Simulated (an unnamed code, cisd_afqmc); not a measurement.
System: CH4F, charge 0, doublet.
wB97X-D3(BJ)/def2-SVP geometry:
```xyz
6

C     -0.4920    -0.2556    -0.0163
F      0.6271     0.4334    -0.3069
H     -0.4170    -0.6471     1.2972
H     -1.3934     0.3748    -0.0601
H     -0.5578    -1.2005    -0.5773
H     -0.3241    -0.8941     2.1997
```
Charge 0, spin multiplicity 2.

Total energies in cc-pVDZ, 15 correlated electrons, 2 frozen orbitals. UHF or UKS for unpaired electrons; spin-orbit terms are left out. Cores are frozen in correlated methods. No relativity. The Monte Carlo rows (phaseless AFQMC, CISD trial, step 0.005/hartree) carry one-sigma bars that omit the constraint's bias. Outlying blocks are dropped, and bars are widened where a walk drifts. Over all cases where full CI ran beside it in this data, AFQMC minus full CI had a median of +0.1 mEh and passed +0.4 mEh in a tenth of the cases. The UHF reference of CH4F (saddle point or complex, doublet) is spin-contaminated (<S^2> up to 0.04 over the pure value in the sets run).

```csv
method,program,energy (Eh),minus AFQMC/CISD (mEh)
HF,unnamed code,-139.50685,378.9 ± 0.2
MP2,unnamed code,-139.84904,36.7 ± 0.2
CCSD,unnamed code,-139.87716,8.5 ± 0.2
CCSD(T),unnamed code,-139.88457,1.1 ± 0.2
AFQMC/CISD,cisd_afqmc,-139.8857 ± 0.0002,0.0
```

The unnamed code is a first-principles code.
